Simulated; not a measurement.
A nudged elastic band was laid between two geometries of H4Si + H4Si (10 atoms, charge 0, multiplicity 1).

These are results of RKS revPBE-D4/def2-SVP, not measurements.

| Property | Result |
| --- | --- |
| movable images | 7 |
| climbing image | yes |
| spring | 5.0 eV/Å² |
| optimiser | quadratic models (default) |
| start path | through a guess of the saddle point |
| force threshold | 0.05 eV/Å |
| iteration limit | 60 |
| end points | relaxed |

Initial state:

```xyz
10
Properties=species:S:1:pos:R:3
Si 0.642 -0.015 -0.218
H 1.215 0.148 1.161
H 1.724 0.197 -1.239
H -0.446 1.000 -0.430
H 0.072 -1.398 -0.370
Si -3.023 0.014 1.395
H -3.063 -0.821 0.146
H -4.165 -0.366 2.294
H -3.126 1.470 1.035
H -1.725 -0.229 2.113
```

Final state:

```xyz
10
Properties=species:S:1:pos:R:3
Si -0.467 -0.243 -0.661
H 0.185 0.576 2.847
H 0.740 -0.031 0.214
H -0.452 0.791 -1.756
H -0.372 -1.610 -1.286
Si -2.450 -0.063 0.597
H -3.642 -0.303 -0.293
H -2.462 -1.083 1.704
H -2.567 1.311 1.200
H -0.411 0.656 3.321
```

Question: What changes between the two ends?

Answer: Bonds broken: Si1–H2, Si6–H10. Bonds formed: Si1–Si6, H2–H10. H4Si + H4Si becomes H2 + H6Si2.

Question: Give the energies along the band, and the barrier.

Answer: The run converged. The highest image is number 4 of 0 to 8, 2.93 eV above the first end and 2.78 eV above the last; the last end lies 0.14 eV above the first. Beside the main top the profile has a ripple of under 15 meV (maxima at images 4, 7), which may be a very shallow well or noise. Neighbouring images differ by up to 2.6 eV, so the band resolves the path poorly. A vibrational analysis at the climbing image gives one clearly imaginary mode, 1587i cm⁻¹: a first-order saddle point. The orbitals stay closed-shell, which can raise the energy where a bond breaks towards radicals; this wasn't checked here.

```json
{"image": "0", "path coordinate (Å)": "0.00", "energy (eV)": "0.00", "Si1–H2 (Å)": "1.50", "Si6–H10 (Å)": "1.50", "Si1–Si6 (Å)": "4.00"}
{"image": "1", "path coordinate (Å)": "1.01", "energy (eV)": "0.01", "Si1–H2 (Å)": "1.50", "Si6–H10 (Å)": "1.50", "Si1–Si6 (Å)": "4.04"}
{"image": "2", "path coordinate (Å)": "2.01", "energy (eV)": "0.11", "Si1–H2 (Å)": "1.50", "Si6–H10 (Å)": "1.50", "Si1–Si6 (Å)": "3.73"}
{"image": "3", "path coordinate (Å)": "3.02", "energy (eV)": "0.89", "Si1–H2 (Å)": "1.52", "Si6–H10 (Å)": "1.50", "Si1–Si6 (Å)": "3.22"}
{"image": "4", "path coordinate (Å)": "4.02", "energy (eV)": "2.93", "Si1–H2 (Å)": "1.77", "Si6–H10 (Å)": "1.90", "Si1–Si6 (Å)": "2.69"}
{"image": "5", "path coordinate (Å)": "5.44", "energy (eV)": "0.36", "Si1–H2 (Å)": "2.68", "Si6–H10 (Å)": "2.71", "Si1–Si6 (Å)": "2.37"}
{"image": "6", "path coordinate (Å)": "6.86", "energy (eV)": "0.14", "Si1–H2 (Å)": "3.59", "Si6–H10 (Å)": "3.83", "Si1–Si6 (Å)": "2.36"}
{"image": "7", "path coordinate (Å)": "8.28", "energy (eV)": "0.15", "Si1–H2 (Å)": "3.85", "Si6–H10 (Å)": "3.59", "Si1–Si6 (Å)": "2.36"}
{"image": "8", "path coordinate (Å)": "9.70", "energy (eV)": "0.14", "Si1–H2 (Å)": "3.66", "Si6–H10 (Å)": "3.48", "Si1–Si6 (Å)": "2.36"}
```

Question: What is the geometry of the highest image?

Answer: 
```xyz
10
Properties=species:S:1:pos:R:3:forces:R:3
Si -0.097 -0.048 -0.014 0.00 0.00 0.00
H 0.392 -0.663 1.572 0.00 0.00 -0.01
H 0.978 0.999 0.145 0.00 0.00 0.00
H -1.012 0.586 -1.091 0.01 0.00 0.00
H 0.199 -1.413 -0.572 0.00 0.00 -0.01
Si -2.542 0.148 1.081 -0.01 -0.01 0.01
H -3.240 -0.646 0.012 0.00 0.00 0.00
H -3.084 -0.236 2.441 0.00 0.00 0.00
H -2.739 1.621 0.853 0.00 0.00 0.00
H -0.752 -0.349 1.461 0.00 0.00 0.00
```

The band took 26 iterations and roughly 110 core-seconds.

Run time: 110 s on 1 thread of AMD EPYC 9R45 96-Core Processor (Zen 5), with other jobs on the host, peak memory 0.17 GiB.
